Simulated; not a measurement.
in.yaml

```yaml
crystal:
  periodic: [false, false, false]
  atoms:
    - {symbol: Al, position_ang: [0.000000, 0.000000, -1.704679]}
    - {symbol: O, position_ang: [0.000000, 0.000000, 0.377321]}
    - {symbol: H, position_ang: [0.000000, 0.000000, 1.327357]}
basis:
  gaussian: {orbitals: pcseg-2}
correlation: {method: sc_nevpt2, electrons: valence, active_space: {window: {electrons: 16, orbitals: 14}}}
accuracy: high
```

```sh
$ dft run in.yaml --threads 1 --pin off --events-out ev --progress --plain --max-ram 2393MiB
```

(1) How does this run end?

## Answers

(1) Out of memory. The settings were drawn as a stress test.
```
1127 factors; integrals over basis functions are off by at most 3.5e-9 eV
mean field evaluation 1: about -8632.5034 eV, gradient 4.5e1 eV
mean field evaluation 2: about -8632.5078 eV, gradient 4.5e1 eV
mean field evaluation 4: about -8636.6564 eV, gradient 2.5e0 eV
mean field evaluation 8: about -8636.6912 eV, gradient 1.7e-1 eV
mean field evaluation 16: about -8636.6914 eV, gradient 2.8e-8 eV
mean field -8636.69137503 eV, -317.3925538726 hartree, gradient 2.8e-8 eV, S^2 0.000000; 0 other end points of the search recorded, 0 dependent functions left out
reference -8636.69137503 eV, -317.3925538726 hartree; 11, 11 occupied and 67, 67 virtual orbitals, 1127 factors
Error: with vectors over 9018009 determinants and the model space of their search the run needs 3.26 GiB of the host's memory, and 2.33 GiB are given
refused for memory
```

Time and hardware: the calculation behind this (3 atoms in its input) lasted 1.1 s of wall time on one thread of Arm Neoverse V1. The machine was shared, and the program was a development build.
